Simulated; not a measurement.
Cubic perovskite KNbO₃ (cubic high-temperature phase): LDA at its full settings (plane-wave cutoff 520 eV, 8×8×8 k mesh, Fermi–Dirac smearing 0.01 eV, no spin polarisation, scalar-relativistic PAW data made under PBE) and at cheaper ones, in a cell of 5 atoms with Γ-centred meshes.

| level and setting | lattice constant a (Å) | bulk modulus (GPa) |
|---|---|---|
| LDA | 3.954 | 205 |
| LDA (Γ point alone) | 4.358 | 82.0 |
| LDA (2×2×2 k mesh) | 3.966 | 202 |
| LDA (4×4×4 k mesh) | 3.954 | 205 |

Largest shifts from the full settings: lattice constant a +10.2 % (LDA (Γ point alone)); bulk modulus -60 % (LDA (Γ point alone)).

The full settings aren't shown to be converged themselves.

Caveats: the relaxation could not lower the start's symmetry, so the cell can be a saddle point above a distorted one (LDA, LDA (Γ point alone), LDA (2×2×2 k mesh), LDA (4×4×4 k mesh)). The program's density-functional and Hartree–Fock values are scalar-relativistic unless marked +SOC, with PAW data made under PBE.

Run with cheap settings on purpose, which may leave them unconverged: LDA (2×2×2 k mesh), LDA (4×4×4 k mesh), LDA (Γ point alone).

The program is a first-principles code.
